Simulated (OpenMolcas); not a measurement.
# C4H6 (1-butyne), step by step

Wanted: a single-point energy (HF/ANO-RCC-MB), then the energy (CASSCF(6,5)/ANO-RCC-VDZ), then the energy (CASPT2(6,5)/ANO-RCC-VDZ) of C4H6 (1-butyne). 

The calculation is run with OpenMolcas 26.06.

## 1. The structure to begin with

C4H6: 10 atoms, total charge 0, spin state singlet. SMILES: `C#CCC`. Geometry: relaxed at GFN2-xTB.

Bond lengths: C1–C2 1.196 Å, C2–C3 1.449 Å, C3–C4 1.529 Å, C1–H5 1.049 Å, C3–H6 1.094 Å, C3–H7 1.094 Å, C4–H8 1.088 Å, C4–H9 1.088 Å, C4–H10 1.088 Å. Some angles: C1–C2–C3 178.7°, C2–C3–C4 111.1°, C2–C1–H5 179.5°, C2–C3–H6 108.8°, C2–C3–H7 108.9°, C4–C3–H6 109.9°, C4–C3–H7 110.0°, C3–C4–H8 110.3°, C3–C4–H9 110.4°, C3–C4–H10 110.4°.

## 2. The energy at HF/ANO-RCC-MB (DKH2) (run 1)

Contents of step1.input:

```
&gateway
 coord
 10
 bohr
 C     -1.35274155     3.13843825    -2.57858799
 C     -0.09887047     1.66509438    -1.40869634
 C      1.36895540    -0.15034661     0.02169406
 C     -0.34171918    -1.85004188     1.61178521
 H     -2.43761442     4.43588641    -3.61100206
 H      2.47527666    -1.29776942    -1.29587969
 H      2.68637797     0.86972755     1.24703027
 H      0.78512451    -3.20251886     2.67360342
 H     -1.43938549    -0.72416195     2.93585961
 H     -1.64540343    -2.88428898     0.40417462
 basis = ANO-RCC-MB
 group = NoSym

&seward

&scf
 prorbitals = 0
```

On the command line:

```
$ export MOLCAS_MEM=1860
$ pymolcas step1.input > step1.log
```

Log:

```text
--- Start Module: gateway ---
[...]
--- Stop Module: gateway /rc=_RC_ALL_IS_WELL_ ---
--- Start Module: seward ---
[...]
      Basis functions           26
--- Stop Module: seward /rc=_RC_ALL_IS_WELL_ ---
[...]
--- Start Module: scf ---
[...]
       Convergence after  10 Iterations
[...]
::    Total SCF energy                               -154.7729870119
[...]
      Total spin, S                                     0.0000000000
[...]
      Total electronic charge=   30.000000
      Total            charge=   -0.000000
[...]
      Dipole Moment (debye):
      Origin of the operator (angstrom)=   -0.0457    0.3017   -0.2533
                   X=  3.0624E-01               Y= -5.1843E-01               Z=  4.1263E-01           Total=  7.2994E-01
      Quadrupole Moment (debye*angstrom):
[...]
--- Stop Module: scf /rc=_RC_ALL_IS_WELL_ ---
[...]
```

Wall time 2.8 s (1 thread of Arm Neoverse V1, shared host); peak memory 0.41 GiB.

## 3. The energy at CASSCF(6,5)/ANO-RCC-VDZ (DKH2, RICD fitting) (run 2)

Contents of step2.input:

```
>>> EXPORT MOLCAS_PRINT=2
&GATEWAY
Coord
10
bohr
C     -1.35274155     3.13843825    -2.57858799
C     -0.09887047     1.66509438    -1.40869634
C      1.36895540    -0.15034661     0.02169406
C     -0.34171918    -1.85004188     1.61178521
H     -2.43761442     4.43588641    -3.61100206
H      2.47527666    -1.29776942    -1.29587969
H      2.68637797     0.86972755     1.24703027
H      0.78512451    -3.20251886     2.67360342
H     -1.43938549    -0.72416195     2.93585961
H     -1.64540343    -2.88428898     0.40417462
Basis = ANO-RCC-MB
Group = NoSym
&SEWARD
&RASSCF
FileOrb = $CurrDir/step1.ScfOrb
Spin = 1
Nactel = 6 0 0
Inactive = 12
Ras2 = 5
OrbListing = Nothing
>>> COPY $Project.RunFile RUNFIL1
>>> COPY $Project.RasOrb INPORB
&GATEWAY
Coord
10
bohr
C     -1.35274155     3.13843825    -2.57858799
C     -0.09887047     1.66509438    -1.40869634
C      1.36895540    -0.15034661     0.02169406
C     -0.34171918    -1.85004188     1.61178521
H     -2.43761442     4.43588641    -3.61100206
H      2.47527666    -1.29776942    -1.29587969
H      2.68637797     0.86972755     1.24703027
H      0.78512451    -3.20251886     2.67360342
H     -1.43938549    -0.72416195     2.93585961
H     -1.64540343    -2.88428898     0.40417462
Basis = ANO-RCC-VDZ
Group = NoSym
RICD
&SEWARD
>>> COPY $Project.RunFile RUNFIL2
&EXPBAS
&RASSCF
FileOrb = $Project.ExpOrb
Spin = 1
Nactel = 6 0 0
Inactive = 12
Ras2 = 5
OrbListing = Nothing
OrbAppear = Compact
```

On the command line:

```
$ export MOLCAS_MEM=1860
$ pymolcas step2.input > step2.log
```

Log:

```text
--- Start Module: gateway ---
[...]
--- Stop Module: gateway /rc=_RC_ALL_IS_WELL_ ---
[...]
      Basis functions           26
[...]
      Number of active orbitals                  5
[...]
      Spin quantum number                      0.0
[...]
      Active orbitals                            5
[...]
      Number of CSFs                            50
[...]
      Number of root(s) required                 1
[...]
      Convergence after 44 iterations
[...]
      printout of CI-coefficients larger than  0.05 for root  1
      energy=    -154.848651
      conf/sym  11111     Coeff  Weight
             1  22200  -0.96746 0.93599
             6  22002   0.13592 0.01847
            10  2udud   0.11739 0.01378
            11  2uudd  -0.09788 0.00958
            23  20220   0.13615 0.01854
      Natural orbitals and occupation numbers for root  1
      sym 1:   1.997861   1.935098   1.935212   0.065981   0.065848
      ************************************************************************************************************************
      *                                                    Final results                                                     *
[...]
::    RASSCF root number  1 Total energy:   -154.84865079
[...]
      Basis functions           48
[...]
--- Start Module: expbas ---
[...]
--- Stop Module: expbas /rc=_RC_ALL_IS_WELL_ ---
--- Start Module: rasscf ---
[...]
      Convergence after 13 iterations
[...]
      Natural orbitals and occupation numbers for root  1
      sym 1:   1.997981   1.938769   1.938914   0.062246   0.062089
      ************************************************************************************************************************
      *                                                    Final results                                                     *
[...]
::    RASSCF root number  1 Total energy:   -155.00045575
[...]
      Total electronic charge=   30.000000
      Total            charge=   -0.000000
[...]
      Dipole Moment (debye):
      Origin of the operator (angstrom)=   -0.0457    0.3017   -0.2533
                   X=  2.7468E-01               Y= -4.7077E-01               Z=  3.7249E-01           Total=  6.6017E-01
      Quadrupole Moment (debye*angstrom):
[...]
--- Stop Module: rasscf /rc=_RC_ALL_IS_WELL_ ---
[...]
```

Wall time 6.3 s (1 thread of Arm Neoverse V1, shared host); peak memory 0.41 GiB.

## 4. A single-point energy at CASPT2(6,5)/ANO-RCC-VDZ (DKH2, RICD fitting, ipea shift 0.25 Eh, pt2 variant SS) (run 3)

Contents of step3.inp:

```
* C4H6 CASPT2

&gateway
  coord
  10
  bohr
  C     -1.35274155     3.13843825    -2.57858799
  C     -0.09887047     1.66509438    -1.40869634
  C      1.36895540    -0.15034661     0.02169406
  C     -0.34171918    -1.85004188     1.61178521
  H     -2.43761442     4.43588641    -3.61100206
  H      2.47527666    -1.29776942    -1.29587969
  H      2.68637797     0.86972755     1.24703027
  H      0.78512451    -3.20251886     2.67360342
  H     -1.43938549    -0.72416195     2.93585961
  H     -1.64540343    -2.88428898     0.40417462
  basis=ANO-RCC-VDZ
  group=NoSym
  ricd

&seward

&rasscf
  fileorb=$CurrDir/step2.RasOrb
  spin=1
  nactel=6 0 0
  inactive=12
  ras2=5
  orblisting=Nothing
  orbappear=Compact

&caspt2
  imaginary=0.2
```

On the command line:

```
$ export MOLCAS_MEM=1860
$ pymolcas step3.inp > step3.log
```

Log:

```text
--- Start Module: gateway ---
[...]
--- Stop Module: gateway /rc=_RC_ALL_IS_WELL_ ---
[...]
      Basis functions           48
[...]
--- Start Module: rasscf ---
[...]
      Number of active orbitals                  5
[...]
      Spin quantum number                      0.0
[...]
      Active orbitals                            5
[...]
      Number of CSFs                            50
[...]
      Number of root(s) required                 1
[...]
      Convergence after  4 iterations
[...]
      printout of CI-coefficients larger than  0.05 for root  1
      energy=    -155.000456
      conf/sym  11111     Coeff  Weight
             1  22200  -0.96927 0.93949
             6  22002   0.13193 0.01741
            10  2udud   0.11393 0.01298
            11  2uudd  -0.09668 0.00935
            23  20220   0.13221 0.01748
      Natural orbitals and occupation numbers for root  1
      sym 1:   1.997981   1.938769   1.938914   0.062247   0.062090
      ************************************************************************************************************************
      *                                                    Final results                                                     *
[...]
::    RASSCF root number  1 Total energy:   -155.00045575
[...]
      Total electronic charge=   30.000000
      Total            charge=   -0.000000
[...]
      Dipole Moment (debye):
      Origin of the operator (angstrom)=   -0.0457    0.3017   -0.2533
                   X=  2.7468E-01               Y= -4.7079E-01               Z=  3.7250E-01           Total=  6.6019E-01
      Quadrupole Moment (debye*angstrom):
[...]
--- Stop Module: rasscf /rc=_RC_ALL_IS_WELL_ ---
--- Start Module: caspt2 ---
[...]
      E2 (Variational):          -0.2834760858
      Total energy:            -155.2839318380
[...]
      Reference weight:           0.90470
[...]
::    CASPT2 Root  1     Total energy:   -155.28393184
[...]
--- Stop Module: caspt2 /rc=_RC_ALL_IS_WELL_ ---
[...]
```

It took 2.6 s on 1 thread of Arm Neoverse V1, shared host; peak memory 0.083 GiB.

## 5. Outcome

| quantity | value |
| --- | --- |
| run 1, HF/ANO-RCC-MB: total energy | -154.77299 Eh |
| run 1, HF/ANO-RCC-MB: dipole moment | 0.73 D |
| run 1, HF/ANO-RCC-MB: HOMO energy | -11.95 eV |
| run 1, HF/ANO-RCC-MB: LUMO energy | 6.68 eV |
| run 1, HF/ANO-RCC-MB: HOMO–LUMO gap | 18.62 eV |
| run 2, CASSCF(6,5)/ANO-RCC-VDZ: total energy | -155.00046 Eh |
| run 2, CASSCF(6,5)/ANO-RCC-VDZ: dipole moment (CASSCF density) | 0.66 D |
| run 3, CASPT2(6,5)/ANO-RCC-VDZ: total energy | -155.28393 Eh |
| run 3, CASPT2(6,5)/ANO-RCC-VDZ: dipole moment (CASSCF density) | 0.66 D |

**Reading.** Mulliken charges (run 3, CASPT2(6,5)/ANO-RCC-VDZ) of the CASSCF density run from -0.28 on C1 to +0.12 on C2.
